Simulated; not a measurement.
C2H6O, charge -1, doublet, at the geometry of the source list (a state made from the parent by changing its charge; the spin is typed, not shown lowest) (a gas-phase anion, which may not be bound at this level); HF/def2-SV(P).

The program was given this input:
Input:
```yaml
crystal:
  periodic: [false, false, false]
  atoms:
    - {symbol: C, position_ang: [-0.86930000, 0.22680000, 0.20460000]}
    - {symbol: C, position_ang: [0.39090000, -0.35480000, -0.42720000]}
    - {symbol: O, position_ang: [1.55550000, 0.35850000, -0.07850000]}
    - {symbol: H, position_ang: [-1.74190000, -0.32460000, -0.13350000]}
    - {symbol: H, position_ang: [-0.98010000, 1.27070000, -0.07670000]}
    - {symbol: H, position_ang: [-0.81650000, 0.16210000, 1.29060000]}
    - {symbol: H, position_ang: [0.49360000, -1.41380000, -0.14560000]}
    - {symbol: H, position_ang: [0.33390000, -0.29170000, -1.51610000]}
    - {symbol: H, position_ang: [1.63380000, 0.36670000, 0.88230000]}
basis:
  gaussian:
    orbitals: def2-SV_P_.json
hamiltonian:
  xc: hf
total_charge: -1
magnetization: {spin_polarized: true, initial_magnetization: 1}
```
The basis file holds def2-SV(P) in the JSON format of the Basis Set Exchange.

### Question
Predict the main parts of the log of this run.

### Answer

```
Functional definition: HF
613 factors; integrals over basis functions are off by at most 9.4e-4 eV
mean field evaluation 1: about -4182.5273 eV, gradient 1.7e1 eV
mean field evaluation 2: about -4182.5273 eV, gradient 1.7e1 eV
mean field evaluation 4: about -4184.4110 eV, gradient 1.9e0 eV
mean field evaluation 8: about -4184.4650 eV, gradient 2.9e-1 eV
mean field evaluation 16: about -4181.0784 eV, gradient 1.6e1 eV
mean field evaluation 32: about -4180.4969 eV, gradient 1.9e1 eV
mean field evaluation 64: about -4183.9476 eV, gradient 2.7e0 eV
mean field evaluation 96: about -4184.4843 eV, gradient 1.1e-2 eV
a density is far from that of the atoms, so the factors are made again for it
661 factors; integrals over basis functions are off by at most 6.0e-4 eV
mean field -4184.48439105 eV, -153.7769650257 hartree, gradient 2.6e-5 eV, S^2 0.752414; 0 other end points of the search recorded, 0 dependent functions left out
reference -4184.48439105 eV, -153.7769650257 hartree; 14, 13 occupied and 40, 41 virtual orbitals, 661 factors
Total energy: -4184.48439105 eV, -153.7769650257 hartree
```
